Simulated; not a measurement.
Relaxed structures of C$_{3}$H$_{4}$N (charge +1), closed shell (PBE0-D4/def2-TZVP; forces vanish, vibrations not checked; lower isomers may exist, and structures with a doubtful reference or unclear bonds are left out; Å). Computed with an electronic-structure code (basis: def2-TZVPP); correlated methods freeze the cores.

Question: Rank them by CCSD(T) energy, lowest first, and give each one's height above the lowest. Links in brackets join atoms within 1.22 times the sum of their covalent radii (1.1 for two metals). (An estimate is asked for; the value comes from the calculation.)
A.
C₃H₄N ([CH][C][N][CH3]), total charge +1
```
8
angstrom
C 0.7863 1.9582 -0.7279
C 0.6085 0.8123 -0.2804
N 0.5844 -0.3410 0.1821
C -0.5439 -1.1331 0.4145
H 0.8962 2.9530 -1.1198
H -0.3522 -2.0934 -0.1017
H -1.5072 -0.6934 0.1643
H -0.4720 -1.4625 1.4689
```
B.
C₃H₄N ([CH2][C][N][CH2]), total charge +1
```
8
angstrom
C 0.7397 1.7572 -1.0623
C 0.3098 0.7259 -0.4038
N -0.0888 -0.2307 0.2069
C -0.5050 -1.2300 0.8446
H 1.5127 2.3925 -0.6379
H 0.3289 1.9903 -2.0410
H -1.2791 -1.8574 0.4075
H -0.0844 -1.4514 1.8235
```
C.
C₃H₄N ([CH][C][C][NH3]), total charge +1
```
8
angstrom
C 0.7261 1.9439 -0.7266
C 0.6515 0.8085 -0.2756
N -0.5146 -1.1282 0.4146
C 0.7909 -0.4348 0.2354
H 0.7914 2.9384 -1.1217
H -0.4580 -2.0142 -0.1032
H -1.3749 -0.6307 0.1490
H -0.5728 -1.4090 1.4016
```

Answer: By the calculation: B (0.00 kcal/mol), C (62.11 kcal/mol), A (63.74 kcal/mol). Heights count from the lowest.

No T1 diagnostic of these runs exceeds 0.024. The restricted Hartree–Fock reference is unstable towards an unrestricted one at one or more of these structures.

For scale, one of the runs: CCSD(T)/def2-TZVPP, 180 basis functions, launched by `dft run in.yaml --threads 2 --pin off --events-out ev --progress --plain --max-ram 4352MiB`. The run took 43 s on 2 CPU threads of an Arm Neoverse V2 (shared host), with 1.8 GiB of host memory at its peak.
